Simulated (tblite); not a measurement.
# C5H5 (SMILES [C]1=CCC=C1) at GFN2-xTB

Aim: the solvation energy at fixed shape (ALPB, nitromethane) of C5H5 at GFN2-xTB, from 2 runs. Input form: a Python script.

Program for the calculation: tblite 0.8.0.

2 further runs of the same task are left out: 2 set aside as unsound or not needed.

## 1. Starting point

C5H5 has 10 atoms, charge 0, and is taken as a doublet. SMILES: `[C]1=CCC=C1`. The coordinates come from a GFN2-xTB relaxation.

Bond lengths: C1–C2 1.323 Å, C2–C3 1.512 Å, C3–C4 1.500 Å, C1–C5 1.438 Å, C4–C5 1.342 Å, C2–H6 1.072 Å, C3–H7 1.091 Å, C3–H8 1.092 Å, C4–H9 1.075 Å, C5–H10 1.074 Å. Some angles: C1–C2–C3 107.0°, C2–C1–C5 113.0°, C2–C3–C4 102.8°, C3–C4–C5 110.0°, C1–C5–C4 107.3°, C1–C2–H6 129.8°, C3–C2–H6 123.3°, C2–C3–H7 111.2°, C2–C3–H8 111.1°, C4–C3–H7 112.0°.

## 2. A calculation of the kind “dissociation” at GFN2-xTB

molecule.xyz reads:

```xyz
10

C      0.605370     1.362150    -0.134490
C      0.951770     0.470180     0.779790
C      0.093300    -0.753380     0.550240
C     -0.749730    -0.352380    -0.623510
C     -0.433530     0.892430    -1.011070
H      1.686060     0.535660     1.557750
H     -0.512530    -0.981540     1.429030
H      0.707220    -1.628960     0.329430
H     -1.488630    -1.001500    -1.058120
H     -0.859290     1.457340    -1.819050
```

xtb_job.py reads:

```python
import json
import numpy as np
from tblite.interface import Calculator
from tblite.interface import symbols_to_numbers

symbols = list(map(str, np.loadtxt("molecule.xyz", skiprows=2, usecols=0, dtype=str, ndmin=1)))
numbers = np.array(symbols_to_numbers(symbols))
positions = np.loadtxt("molecule.xyz", skiprows=2, usecols=(1, 2, 3), ndmin=2) / 0.529177210903

def run(atoms, charge, uhf):
    calculator = Calculator("GFN2-xTB", numbers[atoms], positions[atoms], charge=charge, uhf=uhf)
    calculator.set("verbosity", 0)
    return calculator.singlepoint()

res = run(list(range(len(numbers))), 0, 1)
a, b = [0, 1, 2, 3, 4, 6, 7, 8, 9], [5]  # atoms on either side of the bond
channels = [[0, 0, 0, 1], [1, 1, -1, 0]]  # charge and unpaired electrons of a, then of b
print(f"whole molecule: E = {res.get('energy'):.8f} Eh")
print("fragment a:", " ".join(symbols[i] for i in a), "  fragment b:", " ".join(symbols[i] for i in b))
de = []
for qa, na, qb, nb in channels:
    ea, eb = run(a, qa, na).get("energy"), run(b, qb, nb).get("energy")
    de.append(float(ea + eb - res.get("energy")))
    print(f"a({qa:+d}, {na}) + b({qb:+d}, {nb}): E(a) = {ea:.6f}, E(b) = {eb:.6f} Eh, snapping energy {de[-1] * 2625.4996:.3f} kJ/mol")
out = {k: np.asarray(res.get(k)).tolist() for k in ("energy", "gradient", "charges", "dipole", "orbital-energies", "orbital-occupations")}
out.update(symbols=symbols, positions=(positions * 0.529177210903).tolist(), snap=de)
json.dump(out, open("results.json", "w"))
```

Started as:

```
$ python xtb_job.py
```

The program printed:

```text
whole molecule: E = -13.09759952 Eh
fragment a: C C C C C H H H H   fragment b: H
a(+0, 0) + b(+0, 1): E(a) = -12.501908, E(b) = -0.393483 Eh, snapping energy 530.898 kJ/mol
a(+1, 1) + b(-1, 0): E(a) = -12.007099, E(b) = -0.610747 Eh, snapping energy 1259.594 kJ/mol
```

It took 0.81 s on 1 thread of Intel Xeon at 2.50GHz (Skylake/Cascade Lake), shared host; peak memory 0.07 GiB.

## 3. A calculation of the kind “dissociation” at GFN2-xTB (ALPB nitromethane)

molecule.sdf reads:

```

     RDKit          3D

 10 10  0  0  0  0  0  0  0  0999 V2000
    0.6054    1.3622   -0.1345 C   0  0  0  0  0  2  0  0  0  0  0  0
    0.9518    0.4702    0.7798 C   0  0  0  0  0  3  0  0  0  0  0  0
    0.0933   -0.7534    0.5502 C   0  0  0  0  0  0  0  0  0  0  0  0
   -0.7497   -0.3524   -0.6235 C   0  0  0  0  0  3  0  0  0  0  0  0
   -0.4335    0.8924   -1.0111 C   0  0  0  0  0  3  0  0  0  0  0  0
    1.6861    0.5357    1.5578 H   0  0  0  0  0  0  0  0  0  0  0  0
   -0.5125   -0.9815    1.4290 H   0  0  0  0  0  0  0  0  0  0  0  0
    0.7072   -1.6290    0.3294 H   0  0  0  0  0  0  0  0  0  0  0  0
   -1.4886   -1.0015   -1.0581 H   0  0  0  0  0  0  0  0  0  0  0  0
   -0.8593    1.4573   -1.8190 H   0  0  0  0  0  0  0  0  0  0  0  0
  2  1  1  0
  3  2  1  0
  4  3  1  0
  5  4  1  0
  5  1  1  0
  6  2  1  0
  7  3  1  0
  8  3  1  0
  9  4  1  0
 10  5  1  0
M  RAD  4   1   3   2   2   4   2   5   2
M  END
$$$$
```

script.py reads:

```python
import json
import numpy as np
from tblite.interface import Calculator
from rdkit import Chem

mol = Chem.MolFromMolFile("molecule.sdf", removeHs=False, sanitize=False)
symbols = [a.GetSymbol() for a in mol.GetAtoms()]
numbers = np.array([a.GetAtomicNum() for a in mol.GetAtoms()])
positions = mol.GetConformer().GetPositions() / 0.5291772

def run(atoms, charge, uhf):
    xtb = Calculator("GFN2-xTB", numbers[atoms], positions[atoms], charge=charge, uhf=uhf)
    xtb.set("verbosity", 0)
    xtb.add("alpb-solvation", "nitromethane")
    return xtb.singlepoint()

result = run(list(range(len(numbers))), 0, 1)
a, b = [0, 1, 2, 3, 4, 5, 6, 8, 9], [7]  # atoms on either side of the bond
channels = [[0, 0, 0, 1], [1, 1, -1, 0]]  # charge and unpaired electrons of a, then of b
print(f"whole molecule: E = {result.get('energy'):.8f} Eh")
print("fragment a:", " ".join(symbols[i] for i in a), "  fragment b:", " ".join(symbols[i] for i in b))
de = []
for qa, na, qb, nb in channels:
    ea, eb = run(a, qa, na).get("energy"), run(b, qb, nb).get("energy")
    de.append(float(ea + eb - result.get("energy")))
    print(f"a({qa:+d}, {na}) + b({qb:+d}, {nb}): E(a) = {ea:.6f}, E(b) = {eb:.6f} Eh, snapping energy {de[-1] * 627.5095:.3f} kcal/mol")
out = {k: np.asarray(result.get(k)).tolist() for k in ("energy", "gradient", "charges", "dipole", "orbital-energies", "orbital-occupations")}
out.update(symbols=symbols, positions=(positions * 0.529177210903).tolist(), snap=de)
json.dump(out, open("results.json", "w"))
```

Started as:

```
$ python script.py
```

The program printed:

```text
whole molecule: E = -13.10253037 Eh
fragment a: C C C C C H H H H   fragment b: H
a(+0, 0) + b(+0, 1): E(a) = -12.538000, E(b) = -0.392279 Eh, snapping energy 108.089 kcal/mol
a(+1, 1) + b(-1, 0): E(a) = -12.107383, E(b) = -0.761077 Eh, snapping energy 146.882 kcal/mol
```

Run time: 0.7 s. Hardware: 1 thread of Intel Xeon at 2.50GHz (Skylake/Cascade Lake), shared host; peak memory 0.07 GiB.

## 4. Results

Level: GFN2-xTB.

| quantity | value |
| --- | --- |
| gas phase: total energy | -13.09760 Eh |
| gas phase: dipole moment | 1.62 D |
| gas phase: HOMO energy (as the program lists it) | -8.92 eV |
| gas phase: LUMO energy (as the program lists it) | -6.42 eV |
| gas phase: largest force on an atom | 0.020 eV/Å |
| ALPB, nitromethane: total energy | -13.10253 Eh |
| ALPB, nitromethane: dipole moment | 1.77 D |
| ALPB, nitromethane: HOMO energy (as the program lists it) | -8.91 eV |
| ALPB, nitromethane: LUMO energy (as the program lists it) | -6.40 eV |
| ALPB, nitromethane: largest force on an atom | 0.061 eV/Å |
| energy change from gas to solvent at fixed shape | -0.134 eV |

The solvent model (ALPB, nitromethane) lowers the energy by 0.13 eV (−3.1 kcal/mol) at the same shape. Mulliken charges (gas phase) run from -0.07 on C1 to +0.06 on H8.
